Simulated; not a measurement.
Molecular dynamics of BH₄NO

The input (input.yaml):

```yaml
crystal:
  periodic: [false, false, false]
  atoms:
    - { symbol: B, position_ang: [0.014803, -0.04569, 0.034201] }
    - { symbol: "N", position_ang: [-0.024645, -0.044244, 1.448028] }
    - { symbol: H, position_ang: [-0.84477, -0.266409, 2.013807] }
    - { symbol: H, position_ang: [0.797743, 0.18587, 2.003192] }
    - { symbol: H, position_ang: [1.056748, 0.23522, -0.531013] }
    - { symbol: O, position_ang: [-1.056607, -0.345528, -0.775809] }
    - { symbol: H, position_ang: [-1.864672, -0.565919, -0.278907] }
basis:
  gaussian: { orbitals: def2-SVP }
hamiltonian:
  xc: pbe
  dispersion: d4
md:
  timestep: 0.5
  n_steps: 250
  ensemble: nvt_langevin
  temperature: 300.0
  initial_velocities: maxwell_boltzmann
  seed: 134588
  friction: 0.005
```

Command:

```bash
$ dft run input.yaml --threads 1 --pin off --max-ram 2048MiB --backend cpu --events-out ev --progress --plain --runs-dir out
```

It starts from a relaxed structure.

Output, in part (step lines, the closing report, with atoms numbered from 0):

```
md step     0: t =     0.00 fs  T =   257.1 K  F+E_penalty+E_count = -4272.49924297 eV  E_kin = 0.232668 eV  (24 SCF iters)
[... lines left out ...]
Total energy: -4272.32160163 eV, -157.0049229764 hartree
Atom 0 at    -0.239214    -0.374910     0.091515 Å, force     0.986678    -0.982048     0.158389 eV/Å
Atom 1 at     0.012510     0.069498     1.413601 Å, force     0.489502     0.451454    -0.242821 eV/Å
Atom 2 at    -0.571081     0.771740     1.877350 Å, force     0.119997     0.034772     0.050658 eV/Å
Atom 3 at     1.023113     0.246865     1.503519 Å, force    -0.311470    -0.071006     0.615228 eV/Å
Atom 4 at     0.642389    -1.088143    -0.405692 Å, force    -0.196983     0.374605    -0.086607 eV/Å
Atom 5 at    -1.368229    -0.218107    -0.622919 Å, force    -1.009303     0.142414    -0.380804 eV/Å
Atom 6 at    -2.043224     0.283364    -0.129301 Å, force    -0.078421     0.049809    -0.114044 eV/Å
Dipole moment:    -0.119915     0.455507     0.384067 e Å
```

The steps, from the saved trajectory:

| time (fs) | T (K) | potential energy less start (eV) |
| --- | --- | --- |
| 0 | 257 | 0.000 |
| 4 | 204 | 0.058 |
| 8 | 134 | 0.127 |
| 12 | 134 | 0.147 |
| 16 | 86 | 0.176 |
| 20 | 90 | 0.166 |
| 24 | 116 | 0.155 |
| 28 | 173 | 0.133 |
| 32 | 227 | 0.095 |
| 36 | 291 | 0.053 |
| 40 | 258 | 0.080 |
| 44 | 156 | 0.152 |
| 48 | 163 | 0.180 |
| 52 | 113 | 0.194 |
| 56 | 130 | 0.184 |
| 60 | 163 | 0.163 |
| 64 | 173 | 0.130 |
| 68 | 243 | 0.092 |
| 72 | 288 | 0.042 |
| 76 | 262 | 0.089 |
| 80 | 204 | 0.142 |
| 84 | 161 | 0.177 |
| 88 | 199 | 0.187 |
| 92 | 197 | 0.168 |
| 96 | 182 | 0.191 |
| 100 | 173 | 0.179 |
| 104 | 200 | 0.166 |
| 108 | 357 | 0.083 |
| 112 | 401 | 0.057 |
| 116 | 262 | 0.129 |
| 120 | 186 | 0.177 |
| 124 | 162 | 0.198 |

The run went to its last step. The mean temperature of the second half is 25 % below the set value. A run of 0.12 ps of so small a system gives no equilibrium averages.

The same pairs are bonded in the first frame and the last. Pairs count as bonded within 1.25 times the sum of covalent radii (0.12 Å more for H–H).

Last frame:

```xyz
7
Properties=species:S:1:pos:R:3
B -0.239 -0.375 0.091
N 0.013 0.070 1.414
H -0.571 0.772 1.877
H 1.023 0.247 1.504
H 0.642 -1.088 -0.406
O -1.368 -0.218 -0.623
H -2.043 0.283 -0.129
```

Time of the run: 2.4 min on 1 thread of Intel(R) Xeon(R) 6975P-C (Granite Rapids), on a shared host, peak memory 0.12 GiB.
